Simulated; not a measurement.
## How the equilibrium lattice constant a of fluorite BaF₂ moves with the method

No measured value is used here.

```
level (code)            value (Å)
----------------------  ---------
LDA                6.045
PBE                6.247
PBEsol-D3(BJ)      6.095
r²SCAN+rVV10       6.162
Hartree–Fock           ?
```

**Question.** Complete the blanks.

**Answer.** 
- Hartree–Fock, value (Å): 6.322

Cutoffs and k meshes differ between the levels. The program's density-functional and Hartree–Fock values are scalar-relativistic unless marked +SOC, with PAW data made under PBE.
